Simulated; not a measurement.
`C#CCC#N` + `OCF` → `N#COCF` + `C#CC`  (substitution at a C–C bond)

Isolated molecules relaxed with PBE0-D4/def2-TZVP; ΔE leaves out vibrations. CCSD(T)/CBS adds triple-zeta CCSD(T) − MP2 to the extrapolated MP2 energy (def2 sets, frozen cores). This one scheme is used for every species. DFT in def2-TZVPP. B3LYP here is the variant with VWN-RPA as its local correlation; programs differ in this. Each species was taken in one conformer, which may not be the lowest.

```csv
level,ΔE (kJ/mol),difference from CCSD(T)/CBS
PBE-D4,53.1,-16.9
r2SCAN-D4,53.1,-16.9
PBE0-D4,57.7,-12.3
B3LYP-D4,57.3,-12.7
ωB97X-V,59.9,-10.1
ωB97M-V,62.8,-7.2
B2PLYP,61.5,-8.5
PBE,52.7,-17.3
PBE0,57.3,-12.7
B3LYP,56.7,-13.3
HF/def2-TZVPP,61.8,-8.2
MP2/def2-TZVPP,70.4,0.4
SCS-MP2/def2-TZVPP,69.2,-0.8
CCSD/def2-TZVPP,67.5,-2.5
HF/def2-QZVPP,62.0,-8.0
MP2/CBS(def2),74.3,4.3
CCSD(T)/CBS,70.0,0
```

Largest T1 diagnostic among the species: 0.014.

In def2-TZVPP, CCSD(T) changes the Hartree–Fock value by +4.3 kJ/mol (the triples alone add −1.5 kJ/mol) and MP2 changes it by +8.6 kJ/mol. From PBE to PBE0 (25 % exact exchange), in def2-TZVPP and without D4, ΔE moves by +4.6 kJ/mol.

CCSD(T)/CBS has its own doubt, a few kJ/mol and more with outer-core shells, so smaller differences from it don't rank the levels.

Wall-clock times of runs on species here (6 to 8 atoms): PBE-D4/def2-TZVPP single point (4 runs), 0.7 to 2.1 s each; PBE0-D4/def2-TZVP vibrational analysis (3 runs), 21 to 65 s each. They ran on 2 to 4 threads of AMD EPYC 7R13 or Arm Neoverse V1 (where recorded). Some hosts were shared, so the times are rough. The program was a development build.
